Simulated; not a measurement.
The input, for the program:

```yaml
crystal:
  periodic: [false, false, false]
  atoms:
    - {symbol: Si, position_ang: [0.000000, -0.058636, 0.000000]}
    - {symbol: H, position_ang: [0.000000, 0.816927, -1.200694]}
    - {symbol: H, position_ang: [0.000000, 0.816925, 1.200696]}
basis:
  gaussian: {orbitals: cc-pVDZ}
magnetization: {spin_polarized: false, initial_magnetization: 2}
correlation: {method: fic_mrcisd_q, electrons: all, active_space: {window: {electrons: 10, orbitals: 6}}}
```

```sh
$ dft run in.yaml --threads 1 --pin off --events-out ev --progress --plain --max-ram 2393MiB
```

Output:

```
271 factors; integrals over basis functions are off by at most 1.2e-3 eV
mean field evaluation 1: about -7890.8311 eV, gradient 7.5e0 eV
mean field evaluation 2: about -7890.8325 eV, gradient 7.5e0 eV
mean field evaluation 4: about -7891.5048 eV, gradient 6.1e-1 eV
mean field evaluation 8: about -7891.5107 eV, gradient 5.3e-4 eV
mean field -7891.51070671 eV, -290.0076694134 hartree, gradient 1.2e-6 eV, S^2 2.000000; 0 other end points of the search recorded, 0 dependent functions left out
reference -7891.51070671 eV, -290.0076694134 hartree; 9, 7 occupied and 19, 21 virtual orbitals, 271 factors
state -7891.51162052 eV, -290.0077029956 hartree
contracted CI cycle   1: correlation 0.00000000 eV, 0.0000000000 hartree, residual 1.31e1 eV
contracted CI cycle   2: correlation -2.54031256 eV, -0.0933547648 hartree, residual 4.63e0 eV
contracted CI cycle   3: correlation -2.66164861 eV, -0.0978137821 hartree, residual 1.32e0 eV
contracted CI cycle   4: correlation -2.67152437 eV, -0.0981767096 hartree, residual 3.57e-1 eV
contracted CI cycle   5: correlation -2.67235465 eV, -0.0982072220 hartree, residual 1.04e-1 eV
contracted CI cycle   6: correlation -2.67241792 eV, -0.0982095471 hartree, residual 3.11e-2 eV
contracted CI cycle   7: correlation -2.67242258 eV, -0.0982097184 hartree, residual 7.78e-3 eV
contracted CI cycle   8: correlation -2.67242296 eV, -0.0982097323 hartree, residual 2.62e-3 eV
contracted CI cycle   9: correlation -2.67242299 eV, -0.0982097334 hartree, residual 7.11e-4 eV
state -7891.51162052 eV, -290.0077029956 hartree; corrected -7894.34498956 eV, -290.1118273871 hartree
WARN: 4 active orbitals are nearly empty or full. The corrections depend on them more than the energy does, and are more stable in an active space without them
Total energy: -7894.34498956 eV, -290.1118273871 hartree
```

Natural occupations: 2.0000 2.0000 2.0000 2.0000 1.0000 1.0000.

Ran on 1 thread of Arm Neoverse V1, shared host: 1.1 s wall, 0.14 GiB peak host memory.
